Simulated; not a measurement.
Isomers of C2H4O2. All species are isolated molecules in the gas phase. One relaxed conformer stands for each flexible species; it need not be the lowest. Strings in code marks are SMILES.

Quantity: electronic energy of isomers of C2H4O2 relative to `CC(=O)O` (O–C–O–H torsion 0°), in kcal/mol.

Case: `C=C(O)O` (O–C–O–H torsion -42°, O–C–O–H torsion -42°). Geometry of `OC(=C)O` (neutral, multiplicity 1, Å):

```xyz
8

C     -0.9134    -0.8295    -0.1653
C      0.0581     0.0527     0.0105
O      0.8548     0.0598     1.1091
O      0.3402     1.0254    -0.8929
H     -1.5917    -0.7229    -0.9979
H     -1.0236    -1.6518     0.5248
H      1.7633     0.2203     0.8290
H      0.5123     1.8461    -0.4174
```

Q: Predict the electronic energy of isomers of C2H4O2 relative to `CC(=O)O` (O–C–O–H torsion 0°) from frozen-core CCSDT(Q)/6-31g // PBE0-D3(BJ)/def2-TZVP.

A: 33.0 kcal/mol.
